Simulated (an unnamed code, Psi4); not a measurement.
System: C₄H₇, net charge 0, doublet state. SMILES: [CH2]C(=C)C
Geometry: optimised at B3LYP-D3(BJ)/def2-TZVP (unnamed code).

Wanted: atomisation energy, in kcal/mol. Terms: spin-orbit terms left out; atomisation electronic, to ground-state atoms; non-relativistic; 6-31G* and kin with 6d, 5d where marked; UHF or UKS for open shells; dispersion terms only where a functional's name holds one. Ab initio and DFT rows: single points at B3LYP-D3(BJ) geometries (unnamed code).

| species | coefficient | E at wB97X-D/6-31G* (Psi4), Eh | E at PBE/def2-TZVPD (unnamed code), Eh |
|---|---|---|---|
| [CH2]C(=C)C | -1 | -156.51918 | -156.40772 |
| C atom | +4 | -37.83024 | -37.79605 |
| H atom | +7 | -0.50061 | -0.49962 |

 1 Eh = 627.5095 kcal/mol.

### Question
Work the quantity out at each level.

### Answer

- wB97X-D/6-31G*: the sum of coefficient times E is 1.69395 Eh, or 1062.97 kcal/mol. Result: 1063.0 kcal/mol.
- PBE/def2-TZVPD: the sum of coefficient times E is 1.72618 Eh, or 1083.19 kcal/mol. Result: 1083.2 kcal/mol.
